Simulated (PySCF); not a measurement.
# C4H3ClO: a tour of settings

Aim: see how C4H3ClO (`CC#CC(=O)Cl`) answers to the choice of functional, basis, grid and SCF options.

Programs: PySCF 2.14.0, with density-fitted response routines of our own. Each step states its level of theory. These are calculated values for one molecule in the gas phase, unless marked as measured. Atoms are numbered from 0 throughout.

## Step 1: Starting geometry

9 atoms, charge 0, multiplicity 1; geometry from: GFN2-xTB.

Bonds of the start (Å): C0–C1 1.44, C1–C2 1.21, C2–C3 1.41, C3–O4 1.19, C3–Cl5 1.79, C0–H6 1.09, C0–H7 1.09, C0–H8 1.09.

## Step 2: Nuclear shieldings: PBE0/pcSseg-1

What the job is given:

```
{"job": {"kind": "nmr", "xc": "PBE0", "basis": "pcSseg-1"}, "charge": 0, "multiplicity": 1}
C     -1.292371    -0.316060     1.304143
C     -0.284579     0.002876     0.332901
C      0.563925     0.278072    -0.478695
C      1.556425     0.573406    -1.437485
O      2.031701     1.615704    -1.742396
Cl     2.087846    -0.936624    -2.236831
H     -1.696860     0.595489     1.742284
H     -2.096426    -0.875816     0.827120
H     -0.856098    -0.931054     2.091018
```

Level: GIAO PBE0/pcSseg-1 NMR shielding, non-relativistic, gas phase.

Command:

```sh
$ OMP_NUM_THREADS=1 python probes_run.py task.json out
```

One launch serves the whole session: the jobs run in the order shown.

Log:

```text
coarse grid: 8920 points
cycle   1  E = -688.9493966011  dE =  1.021e+00  |g| = 8.118e-01  |ddm| = 3.409e+00
cycle   2  E = -688.4418478626  dE =  5.075e-01  |g| = 1.824e+00  |ddm| = 2.511e+00
cycle   3  E = -689.0705913607  dE = -6.287e-01  |g| = 2.166e-01  |ddm| = 1.831e+00
cycle   4  E = -689.0809672948  dE = -1.038e-02  |g| = 8.572e-02  |ddm| = 3.339e-01
cycle   5  E = -689.0823205065  dE = -1.353e-03  |g| = 3.598e-02  |ddm| = 1.044e-01
cycle   6  E = -689.0825925908  dE = -2.721e-04  |g| = 1.449e-02  |ddm| = 3.652e-02
cycle   7  E = -689.0826425278  dE = -4.994e-05  |g| = 2.957e-03  |ddm| = 1.116e-02
cycle   8  E = -689.0826447397  dE = -2.212e-06  |g| = 6.871e-04  |ddm| = 4.634e-03
final grid: 83904 points
cycle   9  E = -689.1286566946  dE = -3.999e-06  |g| = 1.199e-02  |ddm| = 5.144e-02
cycle  10  E = -689.1285668336  dE =  8.986e-05  |g| = 2.468e-02  |ddm| = 2.976e-02
cycle  11  E = -689.1286832977  dE = -1.165e-04  |g| = 2.051e-03  |ddm| = 2.159e-02
cycle  12  E = -689.1286842296  dE = -9.319e-07  |g| = 3.519e-04  |ddm| = 2.054e-03
cycle  13  E = -689.1286842457  dE = -1.610e-08  |g| = 1.762e-04  |ddm| = 4.676e-04
cycle  14  E = -689.1286842531  dE = -7.416e-09  |g| = 5.211e-05  |ddm| = 1.615e-04
cycle  15  E = -689.1286842537  dE = -6.146e-10  |g| = 1.505e-05  |ddm| = 5.404e-05
converged SCF energy = -689.1286842537

GIAO shielding tensors (ppm)
atom      isotropic    diamagn.    paramagn.     s11        s22        s33       span
  0 C      181.652     253.020     -71.369    173.018    176.114    195.823     22.805
  1 C       80.600     261.893    -181.293     -1.548     38.058    205.292    206.840
  2 C      107.025     256.174    -149.149     11.084     31.925    278.065    266.981
  3 C       29.406     248.994    -219.588    -75.268     68.209     95.278    170.545
  4 O     -257.428     396.423    -653.851   -638.275   -393.914    259.906    898.181
  5 Cl     400.090    1146.617    -746.527    -28.436    265.869    962.837    991.274
  6 H       29.359      27.909       1.450     24.265     27.486     36.327     12.062
  7 H       29.382      28.315       1.067     24.540     27.540     36.066     11.526
  8 H       29.382      28.166       1.216     24.597     27.483     36.066     11.469
```

Wall time 20 s (1 thread of Arm Neoverse N1, shared host); peak memory 0.58 GiB.

The references, computed at this level on geometries of the same kind, shield at (ppm): 1H TMS 31.72, 13C TMS 186.9, 17O H2O 336.1, 35Cl HCl 950. Their shielding less the atom's gives the shift. The references are single molecules in the gas phase, so shifts against H2O, NH3, PH3, H3PO4 or CFCl3 are not on the usual liquid scales and can be off by tens of ppm. Atoms listed in one row are averaged.

| atoms | environment | σ (ppm) | δ (ppm) | δ scaled to CDCl3 |
| --- | --- | --- | --- | --- |
| C3 | carbonyl carbon | 29.4 | 157.5 | 151.8 |
| C1 | alkyne carbon | 80.6 | 106.3 | 101.9 |
| C2 | alkyne carbon | 107.0 | 79.9 | 76.1 |
| C0 | propargylic methyl carbon | 181.7 | 5.3 | 3.2 |
| H6, H7, H8 | hydrogen on a propargylic methyl carbon | 29.37 | 2.34 | 2.31 |
| O4 | carbonyl oxygen | -257.4 | 593.5 | – |
| Cl5 | chlorine bonded to C | 400 | 550 | – |

The scaled column applies a straight-line fit of computed shieldings to shifts measured in CDCl3, with any fitted terms for Cl, Br or S neighbours (root-mean-square error 0.16 ppm for H, 1.9 ppm for C).

Charges from the same density, by scheme (e):

```csv
atoms,Mulliken,IAO,Hirshfeld,ESP fit
C0,-0.18,-0.44,-0.08,-0.55
C1,-0.07,0.06,0.02,0.21
C2,0.04,-0.12,-0.08,-0.32
C3,0.14,0.36,0.18,0.58
O4,-0.28,-0.33,-0.19,-0.37
Cl5,-0.13,-0.09,-0.07,-0.17
```

Mayer bond orders: C0–C1 1.22, C1–C2 2.31, C2–C3 0.96, C3–O4 2.00, C3–Cl5 1.04.

The fields below are evaluated on a grid from the run's orbitals.

Frontier orbitals at PBE0/pcSseg-1, with the share of their density that lies nearest to each atom:

| orbital | energy (eV) | lies on |
| --- | --- | --- |
| HOMO | -8.33 | Cl5 28 %; C1, C2 about 25 % each; O4 13 % |
| LUMO | -2.12 | C3 31 %; O4 24 %; C1 24 % |

ELF in a plane through or near 7 of the atoms.

Values, 10 rows by 14 columns:
```
0.00 0.00 0.00 0.00 0.00 0.00 0.00 0.00 0.00 0.00 0.00 0.00 0.00 0.00
0.00 0.00 0.00 0.01 0.00 0.00 0.00 0.00 0.00 0.00 0.00 0.00 0.00 0.00
0.00 0.00 0.16 0.64 0.55 0.01 0.06 0.06 0.00 0.19 0.30 0.00 0.00 0.00
0.00 0.08 0.69 0.74 0.74 0.03 0.50 0.48 0.04 0.96 1.00 0.30 0.00 0.00
0.00 0.06 0.68 0.77 0.45 0.79 0.64 0.78 0.70 0.93 0.97 0.22 0.00 0.00
0.00 0.03 0.07 0.38 0.38 0.84 0.46 0.34 0.91 0.25 0.48 0.04 0.00 0.00
0.00 0.48 0.88 0.23 0.71 0.06 0.54 0.64 0.17 0.44 0.30 0.03 0.00 0.00
0.00 0.30 0.78 0.43 0.91 0.53 0.01 0.06 0.01 0.03 0.02 0.00 0.00 0.00
0.00 0.04 0.23 0.54 0.63 0.33 0.00 0.00 0.00 0.00 0.00 0.00 0.00 0.00
0.00 0.00 0.00 0.03 0.03 0.00 0.00 0.00 0.00 0.00 0.00 0.00 0.00 0.00
```
The map spans 11.1 Å across and 8.1 Å up, centred on the molecule. Atoms in the plane (x, y in Å): C0 (1.8, 0.0), C1 (0.4, 0.1), C2 (-0.8, 0.1), C3 (-2.2, 0.2), O4 (-2.9, 1.2), Cl5 (-2.9, -1.4), H6 (2.3, 1.0).

log10 of the density (e/Å³) in the same plane.

Values, 10 rows by 14 columns:
```
-4.0 -4.0 -4.0 -4.0 -4.0 -4.0 -4.0 -4.0 -4.0 -4.0 -4.0 -4.0 -4.0 -4.0
-4.0 -4.0 -3.5 -2.8 -3.0 -3.8 -3.9 -4.0 -4.0 -3.9 -3.9 -4.0 -4.0 -4.0
-4.0 -3.0 -1.7 -0.9 -1.2 -2.1 -2.3 -2.3 -2.6 -2.2 -2.2 -3.1 -4.0 -4.0
-4.0 -2.2 -0.8  0.7 -0.2 -1.3 -1.2 -1.3 -1.5 -0.8 -0.9 -2.2 -3.7 -4.0
-4.0 -2.1 -0.8  0.5  0.3  0.0  0.1  0.1 -0.2  0.2 -0.1 -1.7 -3.3 -4.0
-3.8 -2.1 -1.3 -0.3  0.2  0.1  0.3  0.4  0.2  1.1 -0.3 -1.8 -3.3 -4.0
-3.2 -1.6 -0.4  1.0  0.0 -0.9 -0.9 -0.9 -1.0 -0.6 -1.0 -2.2 -3.6 -4.0
-3.3 -1.7 -0.6  0.3 -0.1 -1.2 -2.1 -2.2 -2.3 -2.2 -2.3 -3.1 -4.0 -4.0
-3.9 -2.4 -1.5 -0.9 -1.1 -1.8 -3.0 -3.5 -3.6 -3.4 -3.5 -4.0 -4.0 -4.0
-4.0 -3.7 -2.9 -2.4 -2.5 -3.1 -4.0 -4.0 -4.0 -4.0 -4.0 -4.0 -4.0 -4.0
```
The map spans 11.1 Å across and 8.1 Å up, centred on the molecule. Atoms in the plane (x, y in Å): C0 (1.8, 0.0), C1 (0.4, 0.1), C2 (-0.8, 0.1), C3 (-2.2, 0.2), O4 (-2.9, 1.2), Cl5 (-2.9, -1.4), H6 (2.3, 1.0).

On the surface of density 0.002 e/bohr³ the electrostatic potential runs from -1.29 V near O4 to 1.43 V near H8.

## Step 3: TDDFT and polarisability: PBE0/def2-SVPD

Same as in step 2 but for these lines:

```diff
@@ -1,2 +1,2 @@
-{"job": {"kind": "nmr", "xc": "PBE0", "basis": "pcSseg-1"}, "charge": 0, "multiplicity": 1}
+{"job": {"kind": "uv", "xc": "PBE0", "basis": "def2-SVPD", "nstates": 6, "ntriplets": 2}, "charge": 0, "multiplicity": 1}
 C     -1.292371    -0.316060     1.304143
```

With the program's defaults for keys left out, this is: TDDFT PBE0/def2-SVPD, vertical, gas phase, core orbitals frozen in the response.

Log:

```text
coarse grid: 8920 points
cycle   1  E = -688.6660681380  dE =  9.711e-01  |g| = 7.752e-01  |ddm| = 8.332e+00
cycle   2  E = -688.1708996260  dE =  4.952e-01  |g| = 1.773e+00  |ddm| = 4.264e+00
cycle   3  E = -688.7813521071  dE = -6.105e-01  |g| = 2.043e-01  |ddm| = 3.157e+00
cycle   4  E = -688.7910340829  dE = -9.682e-03  |g| = 8.039e-02  |ddm| = 5.511e-01
cycle   5  E = -688.7923013370  dE = -1.267e-03  |g| = 3.750e-02  |ddm| = 2.370e-01
cycle   6  E = -688.7926235513  dE = -3.222e-04  |g| = 1.263e-02  |ddm| = 7.111e-02
cycle   7  E = -688.7926626895  dE = -3.914e-05  |g| = 2.504e-03  |ddm| = 3.393e-02
cycle   8  E = -688.7926643714  dE = -1.682e-06  |g| = 6.512e-04  |ddm| = 6.893e-03
final grid: 83904 points
cycle   9  E = -688.8780307510  dE = -4.891e-07  |g| = 1.108e-02  |ddm| = 7.518e-02
cycle  10  E = -688.8779462509  dE =  8.450e-05  |g| = 2.328e-02  |ddm| = 4.401e-02
cycle  11  E = -688.8780554505  dE = -1.092e-04  |g| = 1.832e-03  |ddm| = 2.902e-02
cycle  12  E = -688.8780562546  dE = -8.041e-07  |g| = 2.401e-04  |ddm| = 3.127e-03
cycle  13  E = -688.8780562633  dE = -8.758e-09  |g| = 1.362e-04  |ddm| = 6.196e-04
cycle  14  E = -688.8780562678  dE = -4.466e-09  |g| = 4.701e-05  |ddm| = 2.500e-04
cycle  15  E = -688.8780562684  dE = -5.618e-10  |g| = 1.050e-05  |ddm| = 7.644e-05
converged SCF energy = -688.8780562684

Static polarisability (au): isotropic 68.102, principal 43.133 61.850 99.323

Singlet excitations
state   eV       nm        f      main configurations
  1   4.3315    286.2   0.00007   H->L 0.93
  2   4.8395    256.2   0.00028   H-2->L 0.94
  3   5.5521    223.3   0.12828   H-1->L 0.78, H->L+1 0.16
  4   5.9013    210.1   0.00011   H-4->L 0.97
  5   6.0885    203.6   0.02598   H-3->L 0.84
  6   6.7639    183.3   0.00144   H-1->L+1 0.94

Triplet excitations (Tamm-Dancoff, eV): 3.9475 4.0670
```

Run time: 26 s. Hardware: 1 thread of Arm Neoverse N1, shared host; peak memory 0.67 GiB.

The orbitals next to the gap, with their largest atomic shares:

```csv
orbital,eV,atoms
HOMO−3,-9.40,"Cl5 71 %, O4 17 %, C3 10 %"
HOMO−2,-9.02,"O4 48 %, Cl5 25 %, C3 10 %"
HOMO−1,-8.85,"C2 37 %, C1 32 %, C0 7 %"
HOMO,-8.35,"Cl5 27 %, C2 26 %, C1 26 %"
LUMO,-2.22,"C3 28 %, O4 25 %, C1 19 %"
LUMO+1,-0.22,"Cl5 29 %, C2 19 %, C1 19 %"
LUMO+2,0.33,"C0 35 %, C1 20 %, H7 10 %"
```

With each of the 6 states as a Gaussian band of 0.4 eV half-width at 1/e, the curve within the window shown has maxima at 223 nm (ε 5,400) L/(mol cm). Beyond the last state computed it falls off for lack of states. The curve at chosen wavelengths:

(nm, ε (L/mol/cm)): (176, 36), (182, 91), (188, 245), (195, 732), (201, 1435), (207, 2464), (213, 3867), (220, 5220), (226, 5220), (232, 4116), (238, 2621), (245, 1229), (251, 546), (257, 218), (263, 82), (270, 28), (276, 13), (282, 8), (288, 5), (295, 4), (301, 3), (307, 2), (313, 1), (320, 1), (326, 1), (332, 0)

Leading natural transition orbitals of singlet state 3: the hole lies on C2 39 %; C1 29 %; Cl5 17 %; the particle on C3 31 %; C1 24 %; O4 23 %.

Leading natural transition orbitals of singlet state 1: the hole lies on O4 26 %; C1, C2 about 24 % each; Cl5 18 %; the particle on C3 32 %; O4 23 %; C1 23 %.

Further results of this job:

| property | computed |
| --- | --- |
| dipole moment (D) | 4.64 |
| polarisability (Å³) | 10.09 |
| HOMO–LUMO gap (eV) | 6.12 |
| −ε(HOMO) (eV) | 8.35 |

## Step 4: Ultraviolet spectrum: PBE0/def2-SVPD

What the job is given:

```
{"job": {"kind": "uv", "xc": "PBE0", "basis": "def2-SVPD", "nstates": 6, "ntriplets": 5, "tda": false, "grid": 0, "scf": {"max_cycle": 74}}, "charge": 0, "multiplicity": 1}
C     -1.163134    -0.284454     1.173729
C     -0.256121     0.002588     0.299611
C      0.507533     0.250265    -0.430826
C      1.400782     0.516065    -1.293736
O      1.828531     1.454134    -1.568156
Cl     1.879061    -0.842962    -2.013148
H     -1.527174     0.535940     1.568056
H     -1.886783    -0.788234     0.744408
H     -0.770488    -0.837949     1.881916
```

With the program's defaults for keys left out, this is: TDDFT PBE0/def2-SVPD, vertical, gas phase, core orbitals frozen in the response.

Log:

```text
final grid: 8920 points
cycle   1  E = -688.4869611896  dE =  2.377e+00  |g| = 7.644e-01  |ddm| = 6.219e+01
cycle   2  E = -688.3160485315  dE =  1.709e-01  |g| = 1.234e+00  |ddm| = 2.235e+01
cycle   3  E = -688.5955876367  dE = -2.795e-01  |g| = 1.977e-01  |ddm| = 3.588e+00
cycle   4  E = -688.6044718009  dE = -8.884e-03  |g| = 3.849e-02  |ddm| = 2.269e+00
cycle   5  E = -688.6046690869  dE = -1.973e-04  |g| = 2.595e-02  |ddm| = 3.870e-01
cycle   6  E = -688.6048251609  dE = -1.561e-04  |g| = 5.661e-03  |ddm| = 1.274e-01
cycle   7  E = -688.6048326429  dE = -7.482e-06  |g| = 1.046e-03  |ddm| = 9.605e-02
cycle   8  E = -688.6048328922  dE = -2.493e-07  |g| = 2.032e-04  |ddm| = 1.058e-02
cycle   9  E = -688.6048329030  dE = -1.074e-08  |g| = 5.829e-05  |ddm| = 3.810e-03
cycle  10  E = -688.6048329038  dE = -8.563e-10  |g| = 1.673e-05  |ddm| = 1.018e-03
converged SCF energy = -688.6048329038

Static polarisability (au): isotropic 56.555, principal 37.441 52.060 80.165

Singlet excitations
state   eV       nm        f      main configurations
  1   5.1205    242.1   0.00005   H->L 0.94
  2   5.7311    216.3   0.00068   H-1->L 0.94
  3   6.8002    182.3   0.15800   H-2->L 0.80, H->L+2 0.10
  4   7.1834    172.6   0.00018   H-4->L 0.98
  5   7.2997    169.8   0.03148   H-3->L 0.63, H->L+1 0.22, H->L+2 0.09
  6   7.4472    166.5   0.01015   H->L+1 0.71, H-3->L 0.17

Triplet excitations (Tamm-Dancoff, eV): 4.7073 5.3421 5.3557 6.2528 6.8559
```

It took 15 s on 1 thread of Arm Neoverse N1, shared host; peak memory 0.73 GiB.

The run ended normally, but its values are not to be used for the molecule: all coordinates were scaled by 0.9; grid level 0 is too coarse. Its HOMO lies at -8.07 eV, against -8.35 eV in step 3 (PBE0/def2-SVPD).

(Continued in part 2 of 2.)
